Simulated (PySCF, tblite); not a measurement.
# CHF₃: fragmentation of the cation, part 2 of 2

tblite 0.8.0 and PySCF 2.14.0. Atoms count from 0. The steps go on from the part before.

## 17. Optimising the geometry at PBE0-D3(BJ)/def2-SVP

This step treats CF3+, `FC(F)=[F+]`.

Job settings and geometry (Å):

```
{"job": {"xc": "PBE0", "basis": "def2-SVP", "d3": "d3bj", "grid": 1, "kind": "geom"}, "charge": 1, "multiplicity": 1}
F      1.097475    -0.594724    -0.281364
C      0.002459    -0.019321    -0.307063
F     -1.042733    -0.676175    -0.224724
F     -0.047572     1.212298    -0.414661
```

The program printed:

```text
step   0  E = -336.65480580  max force = 0.014188
step   1  E = -336.65527181  max force = 0.001126
step   2  E = -336.65527063  max force = 0.001687
step   3  E = -336.65527680  max force = 0.000535
step   4  E = -336.65528002  max force = 0.000395
step   5  E = -336.65528669  max force = 0.000875
step   6  E = -336.65528890  max force = 0.000687
step   7  E = -336.65529262  max force = 0.000467
step   8  E = -336.65529391  max force = 0.000173
optimisation converged
```

Wall time 5.1 s (1 thread of AMD EPYC 7R43, shared host).

Relaxation path:

| step | energy from step 0 (eV) | largest force component (eV/Å) |
| --- | --- | --- |
| 0 | 0.0000 | 0.7296 |
| 1 | -0.0127 | 0.0579 |
| 2 | -0.0126 | 0.0867 |
| 3 | -0.0128 | 0.0275 |
| 4 | -0.0129 | 0.0203 |
| 5 | -0.0131 | 0.0450 |
| 6 | -0.0131 | 0.0353 |
| 7 | -0.0132 | 0.0240 |
| 8 | -0.0133 | 0.0089 |

Distances of close pairs at the start and the end, largest changes first:

```
 bond  before (Å)  after (Å)  change (Å)
C1–F3       1.237      1.228      -0.009
F0–C1       1.237      1.228      -0.009
C1–F2       1.237      1.228      -0.009
```

The next job starts from the end point, and lists it.

| at the end point | value |
| --- | --- |
| point group (found at 0.08 Å tolerance) | D3h |
| rotational constants (GHz, main isotopes) | 11.770, 11.749, 5.880 |

## 18. Harmonic vibrations (CF₃+): PBE0-D3(BJ)/def2-SVP

Job settings and geometry (Å):

```
{"job": {"xc": "PBE0", "basis": "def2-SVP", "d3": "d3bj", "grid": 2, "kind": "hessian"}, "charge": 1, "multiplicity": 1}
F      1.134830    -0.494614    -0.309444
C      0.002370    -0.019821    -0.306808
F     -0.970334    -0.748818    -0.131569
F     -0.157256     1.185354    -0.479991
```

The program printed:

```text
coarse grid: 4344 points
cycle   1  E = -336.4558760808  dE =  1.442e+00  |g| = 9.070e-01  |ddm| = 2.251e+00
cycle   2  E = -336.3288715311  dE =  1.270e-01  |g| = 1.325e+00  |ddm| = 1.467e+00
cycle   3  E = -336.6137850802  dE = -2.849e-01  |g| = 1.029e-01  |ddm| = 8.469e-01
cycle   4  E = -336.6153343032  dE = -1.549e-03  |g| = 9.426e-03  |ddm| = 6.381e-02
cycle   5  E = -336.6153489190  dE = -1.462e-05  |g| = 7.895e-04  |ddm| = 7.116e-03
cycle   6  E = -336.6153489931  dE = -7.417e-08  |g| = 4.562e-04  |ddm| = 7.783e-04
final grid: 46024 points
cycle   7  E = -336.6551978730  dE = -7.527e-06  |g| = 1.677e-03  |ddm| = 5.656e-03
cycle   8  E = -336.6551976362  dE =  2.369e-07  |g| = 2.065e-03  |ddm| = 2.261e-03
cycle   9  E = -336.6551983313  dE = -6.951e-07  |g| = 2.273e-04  |ddm| = 1.303e-03
cycle  10  E = -336.6551983385  dE = -7.200e-09  |g| = 4.747e-05  |ddm| = 1.198e-04
cycle  11  E = -336.6551983388  dE = -2.881e-10  |g| = 2.939e-05  |ddm| = 4.703e-05
cycle  12  E = -336.6551983389  dE = -1.373e-10  |g| = 3.454e-06  |ddm| = 1.772e-05
cycle  13  E = -336.6551983389  dE = -1.705e-12  |g| = 2.332e-07  |ddm| = 2.154e-06
converged SCF energy = -336.6551983389

mode    cm-1
  1     602.7
  2     603.4
  3     812.6
  4    1086.5
  5    1745.9
  6    1746.5
ZPE 39.462  H(298)-E 50.484  G(298)-E -24.032 kJ/mol  S 249.93 J/(mol K)
```

Run time: 9 s. Hardware: 1 thread of AMD EPYC 7R43, shared host; peak memory 0.76 GiB.

Zero-point energy 39.46 kJ/mol (xTB gave 34.34).

## 19. Single point (CF3+): wB97X-D3(BJ)/def2-TZVP

Geometry: PBE0-D3(BJ)/def2-SVP.

Job settings and geometry (Å):

```
{"job": {"kind": "sp", "xc": "wB97X", "basis": "def2-TZVP", "d3": "d3bj", "grid": 2}, "charge": 1, "multiplicity": 1}
F      1.134830    -0.494614    -0.309444
C      0.002370    -0.019821    -0.306808
F     -0.970334    -0.748818    -0.131569
F     -0.157256     1.185354    -0.479991
```

The program printed:

```text
coarse grid: 4344 points
cycle   1  E = -337.2003512870  dE =  1.587e+00  |g| = 1.025e+00  |ddm| = 1.826e+00
cycle   2  E = -337.2453592732  dE = -4.501e-02  |g| = 1.073e+00  |ddm| = 1.017e+00
cycle   3  E = -337.4062940308  dE = -1.609e-01  |g| = 1.242e-01  |ddm| = 4.169e-01
cycle   4  E = -337.4080405025  dE = -1.746e-03  |g| = 1.267e-02  |ddm| = 5.339e-02
cycle   5  E = -337.4080821308  dE = -4.163e-05  |g| = 1.887e-03  |ddm| = 2.084e-02
cycle   6  E = -337.4080835802  dE = -1.449e-06  |g| = 3.446e-04  |ddm| = 2.603e-03
final grid: 46024 points
cycle   7  E = -337.4122263351  dE = -4.536e-05  |g| = 9.776e-03  |ddm| = 1.634e-02
cycle   8  E = -337.4122255167  dE =  8.185e-07  |g| = 9.987e-03  |ddm| = 6.591e-03
cycle   9  E = -337.4122377696  dE = -1.225e-05  |g| = 4.470e-04  |ddm| = 3.336e-03
cycle  10  E = -337.4122378089  dE = -3.932e-08  |g| = 1.183e-04  |ddm| = 2.667e-04
cycle  11  E = -337.4122378126  dE = -3.723e-09  |g| = 1.996e-05  |ddm| = 8.112e-05
converged SCF energy = -337.4122378126
```

It took 1.4 s on 1 thread of AMD EPYC 7R43, shared host.

## 20. Relaxing the molecule with GFN2-xTB

This step treats CF₂+ (doublet), labelled `F[C]=[F+]` (the label fixes atoms and charge, not where charge and spin sit).

Job settings and geometry (Å):

```
{"job": {"kind": "relax", "xc": "GFN2-xTB", "basis": "xTB"}, "charge": 1, "multiplicity": 2}
C      0.020900    -0.000700     0.043100
F     -1.071900    -0.678200    -0.358500
F     -0.030800     1.202200    -0.504100
```

The program printed:

```text
step      E/eV     max force
  0    -294.52847    8.068
  1    -295.36572    2.642
  2    -295.43683    1.178
  3    -295.47461    0.829
  4    -295.48838    0.626
  5    -295.49042    0.138
  6    -295.49056    0.004
```

The steps of the relaxation:

```csv
step,energy from step 0 (eV),largest force (eV/Å)
0,0.0000,8.0677
1,-0.8372,2.6423
2,-0.9084,1.1776
3,-0.9461,0.8287
4,-0.9599,0.6260
5,-0.9619,0.1377
6,-0.9621,0.0037
```

Close pairs (by a distance rule), those that changed most:

```csv
bond,before (Å),after (Å),change (Å)
C0–F1,1.347,1.222,-0.125
C0–F2,1.323,1.222,-0.100
```

The final coordinates are the input of the step that follows.

## 21. Vibrational analysis with GFN2-xTB

Job settings and geometry (Å):

```
{"job": {"kind": "ir", "xc": "GFN2-xTB", "basis": "xTB"}, "charge": 1, "multiplicity": 2}
C     -0.098559     0.047410    -0.053087
F     -1.017793    -0.716845    -0.307725
F      0.034499     1.192680    -0.458731
```

The program printed:

```text
mode    cm-1     km/mol
  1     526.4     19.54
  2    1353.0     13.87
  3    1709.6    373.92
ZPE 21.468  H(298)-E 31.951  G(298)-E -41.070 kJ/mol  S 244.92 J/(mol K)
```

The strongest bands and the atoms that carry them (share of the mass-weighted mode):

| cm⁻¹ | km/mol | atoms |
| --- | --- | --- |
| 526 | 19.5 | F1 34 %, F2 34 %, C0 31 % |
| 1353 | 13.9 | C0 45 %, F1 28 %, F2 28 % |
| 1710 | 373.9 | C0 72 %, F2 14 %, F1 14 % |

## 22. Optimising the geometry at PBE0-D3(BJ)/def2-SVP

This step treats CF2+ (doublet), labelled `F[C]=[F+]` (the label fixes atoms and charge, not where charge and spin sit).

Job settings and geometry (Å):

```
{"job": {"xc": "PBE0", "basis": "def2-SVP", "d3": "d3bj", "grid": 1, "kind": "geom"}, "charge": 1, "multiplicity": 2}
C     -0.098559     0.047410    -0.053087
F     -1.017793    -0.716845    -0.307725
F      0.034499     1.192680    -0.458731
```

The program printed:

```text
step   0  E = -236.87493648  max force = 0.015954
step   1  E = -236.87550405  max force = 0.003472
step   2  E = -236.87555790  max force = 0.000474
step   3  E = -236.87556328  max force = 0.000422
step   4  E = -236.85475442  max force = 0.116250
step   5  E = -236.87056121  max force = 0.056324
step   6  E = -236.87434978  max force = 0.028359
step   7  E = -236.87523774  max force = 0.013497
step   8  E = -236.87552056  max force = 0.006386
step   9  E = -236.87558277  max force = 0.003061
step  10  E = -236.87558097  max force = 0.000291
optimisation converged
```

Wall time 5.5 s (1 thread of AMD EPYC 7R43, shared host).

The steps of the relaxation: (the energy doesn't fall at every step)

```csv
step,energy from step 0 (eV),largest force component (eV/Å)
0,0.0000,0.8204
1,-0.0154,0.1785
2,-0.0169,0.0244
3,-0.0171,0.0217
4,0.5492,5.9778
5,0.1191,2.8963
6,0.0160,1.4583
7,-0.0082,0.6940
8,-0.0159,0.3284
9,-0.0176,0.1574
10,-0.0175,0.0150
```

Close pairs (by a distance rule), those that changed most:

```
 bond  before (Å)  after (Å)  change (Å)
C0–F2       1.222      1.212      -0.010
C0–F1       1.222      1.212      -0.010
```

The final coordinates are the input of the step that follows.

```csv
at the end point,value
point group (found at 0.08 Å tolerance),C2v
"rotational constants (GHz, main isotopes)","174.2, 11.555, 10.836"
⟨S²⟩,0.753
```

## 23. Harmonic vibrations (CF₂+ (doublet)): PBE0-D3(BJ)/def2-SVP

Job settings and geometry (Å):

```
{"job": {"xc": "PBE0", "basis": "def2-SVP", "d3": "d3bj", "grid": 2, "kind": "hessian"}, "charge": 1, "multiplicity": 2}
C     -0.082821     0.055742    -0.049236
F     -0.971544    -0.726669    -0.308842
F     -0.027488     1.194172    -0.461466
```

The program printed:

```text
coarse grid: 3264 points
cycle   1  E = -236.7333160788  dE =  1.102e+00  |g| = 4.979e-01  |ddm| = 1.500e+00
cycle   2  E = -236.6361544695  dE =  9.716e-02  |g| = 7.709e-01  |ddm| = 9.417e-01
cycle   3  E = -236.8427187076  dE = -2.066e-01  |g| = 1.098e-01  |ddm| = 4.968e-01
cycle   4  E = -236.8463346334  dE = -3.616e-03  |g| = 9.315e-03  |ddm| = 6.110e-02
cycle   5  E = -236.8464407577  dE = -1.061e-04  |g| = 2.210e-03  |ddm| = 2.233e-02
cycle   6  E = -236.8464483802  dE = -7.622e-06  |g| = 7.618e-04  |ddm| = 4.572e-03
final grid: 34416 points
cycle   7  E = -236.8755710264  dE = -6.672e-06  |g| = 6.674e-04  |ddm| = 3.675e-03
cycle   8  E = -236.8755712236  dE = -1.973e-07  |g| = 4.500e-04  |ddm| = 8.468e-04
cycle   9  E = -236.8755712725  dE = -4.893e-08  |g| = 3.096e-04  |ddm| = 4.205e-04
cycle  10  E = -236.8755713072  dE = -3.464e-08  |g| = 7.264e-05  |ddm| = 2.058e-04
cycle  11  E = -236.8755713111  dE = -3.871e-09  |g| = 1.620e-05  |ddm| = 9.623e-05
cycle  12  E = -236.8755713112  dE = -1.526e-10  |g| = 1.613e-05  |ddm| = 2.404e-05
cycle  13  E = -236.8755713113  dE = -1.119e-10  |g| = 2.438e-06  |ddm| = 1.248e-05
cycle  14  E = -236.8755713113  dE = -6.196e-12  |g| = 3.807e-07  |ddm| = 3.635e-06
converged SCF energy = -236.8755713113

mode    cm-1
  1     658.7
  2    1420.9
  3    1777.2
ZPE 23.068  H(298)-E 33.349  G(298)-E -39.359 kJ/mol  S 243.86 J/(mol K)
```

It took 6.7 s on 1 thread of AMD EPYC 7R43, shared host.

Zero-point energy 23.07 kJ/mol (xTB gave 21.47).

## 24. Single point (CF₂+ (doublet)): wB97X-D3(BJ)/def2-TZVP

Geometry: PBE0-D3(BJ)/def2-SVP.

Job settings and geometry (Å):

```
{"job": {"kind": "sp", "xc": "wB97X", "basis": "def2-TZVP", "d3": "d3bj", "grid": 2}, "charge": 1, "multiplicity": 2}
C     -0.082821     0.055742    -0.049236
F     -0.971544    -0.726669    -0.308842
F     -0.027488     1.194172    -0.461466
```

The program printed:

```text
coarse grid: 3264 points
cycle   1  E = -237.2640358755  dE =  1.168e+00  |g| = 5.629e-01  |ddm| = 1.218e+00
cycle   2  E = -237.3161552791  dE = -5.212e-02  |g| = 5.591e-01  |ddm| = 7.156e-01
cycle   3  E = -237.4083674677  dE = -9.221e-02  |g| = 1.149e-01  |ddm| = 2.392e-01
cycle   4  E = -237.4117091888  dE = -3.342e-03  |g| = 1.340e-02  |ddm| = 4.977e-02
cycle   5  E = -237.4119951466  dE = -2.860e-04  |g| = 4.454e-03  |ddm| = 3.299e-02
cycle   6  E = -237.4120352730  dE = -4.013e-05  |g| = 1.365e-03  |ddm| = 1.061e-02
cycle   7  E = -237.4120386297  dE = -3.357e-06  |g| = 3.574e-04  |ddm| = 2.744e-03
final grid: 34416 points
cycle   8  E = -237.4139241410  dE = -3.200e-05  |g| = 6.387e-03  |ddm| = 1.111e-02
cycle   9  E = -237.4139212463  dE =  2.895e-06  |g| = 7.247e-03  |ddm| = 4.578e-03
cycle  10  E = -237.4139347083  dE = -1.346e-05  |g| = 2.850e-04  |ddm| = 2.440e-03
cycle  11  E = -237.4139347800  dE = -7.166e-08  |g| = 1.369e-04  |ddm| = 2.801e-04
cycle  12  E = -237.4139347998  dE = -1.984e-08  |g| = 3.362e-05  |ddm| = 1.919e-04
cycle  13  E = -237.4139348017  dE = -1.853e-09  |g| = 1.882e-05  |ddm| = 6.654e-05
converged SCF energy = -237.4139348017
```

Run time: 1.4 s. Hardware: 1 thread of AMD EPYC 7R43, shared host.

## 25. Fragmentation of the cation: wB97X-D3(BJ)/def2-TZVP

This step combines the energies above: geometries from PBE0-D3(BJ)/def2-SVP, zero-point and thermal terms from PBE0-D3(BJ)/def2-SVP.

Job settings and geometry (Å):

```
{"job": {"kind": "ms", "cap": 8, "geom": {"xc": "PBE0", "basis": "def2-SVP", "d3": "d3bj", "grid": 1}, "hess": 1, "level": {"xc": "wB97X", "basis": "def2-TZVP", "d3": "d3bj"}}, "charge": 0, "multiplicity": 1}
F      1.093976    -0.615787    -0.387668
C      0.004663     0.005413     0.048346
F     -1.061182    -0.686886    -0.335459
F     -0.048296     1.209793    -0.507323
H      0.028082     0.093173     1.147734
```

Output (the driver's rows laid out field by field):

```text
fragmentation thresholds of the radical cation, wB97X-D3(BJ)/def2-TZVP // PBE0-D3(BJ)/def2-SVP

row 1
  mz                      51
  route                   bond cut
  ion                     formula CHF2, charge 1, multiplicity 1, smiles FC=[F+], kept yes, pieces 1, point_group C2v
  lost                    formula F, charge 0, multiplicity 2, smiles [F], kept yes, pieces 1
  threshold_ev            14.0996
  electronic_ev           14.2197
  enthalpy                1365.49

row 2
  mz                      69
  route                   bond cut
  ion                     formula CF3, charge 1, multiplicity 1, smiles FC(F)=[F+], kept yes, pieces 1, point_group D3h
  lost                    formula H, charge 0, multiplicity 2, smiles [H], kept yes, pieces 1
  threshold_ev            13.5308
  electronic_ev           13.826
  enthalpy                1311.28

row 3
  mz                      50
  route                   bond cut, hydrogen moved
  ion                     formula CF2, charge 1, multiplicity 2, smiles F[C]=[F+], kept yes, pieces 1, point_group C2v
  lost                    formula FH, charge 0, multiplicity 1, smiles F, kept yes, pieces 1, point_group Cinfv
  threshold_ev            13.8318
  electronic_ev           14.0392
  enthalpy                1342.07
```

Run time: 1.8 min. Hardware: 1 thread of AMD EPYC 7R43, shared host.

Some single points behind these values are not shown above.

In short:

| quantity | value |
| --- | --- |
| vertical ionisation | 14.53 eV |
| adiabatic ionisation | 13.53 eV |

Thresholds above the neutral molecule, for the routes that were computed (an m/z can be reached lower by another route):

```csv
m/z,ion,lost,route,eV
69,FC(F)=[F+],[H],bond cut,13.53
50,F[C]=[F+],F,"bond cut, hydrogen moved",13.83
51,FC=[F+],[F],bond cut,14.10
```

## 26. Outcome

This closing draws on all 2 parts.

| quantity | value |
| --- | --- |
| strongest single infrared mode (GFN2-xTB) | 1089 cm⁻¹, 295 km/mol |
| zero-point energy (GFN2-xTB) | 14.5 kcal/mol |
| point group | C3v |
| rotational constants (main isotopes) | 10.43, 10.42, 5.72 GHz |
| vertical ionisation (step 25, wB97X-D3(BJ)/def2-TZVP) | 14.53 eV |
| adiabatic ionisation (step 25, wB97X-D3(BJ)/def2-TZVP) | 13.53 eV |
| lowest fragment | m/z 69 at 13.53 eV |

What this shows: All 9 modes are real, so the xTB geometry is a minimum. GFN2-xTB is a fitted tight-binding method: band positions and strengths are rough. Its intensities can rank the bands wrongly. With PBE0/def2-SVP, its start was all but relaxed already: 3 steps gained 0.9 meV. At wB97X-D3(BJ)/def2-TZVP the lowest of the channels listed gives m/z 69; these are thermochemical thresholds for the fragments as drawn, without barriers or kinetic shifts, and lower isomers or channels can be missing.
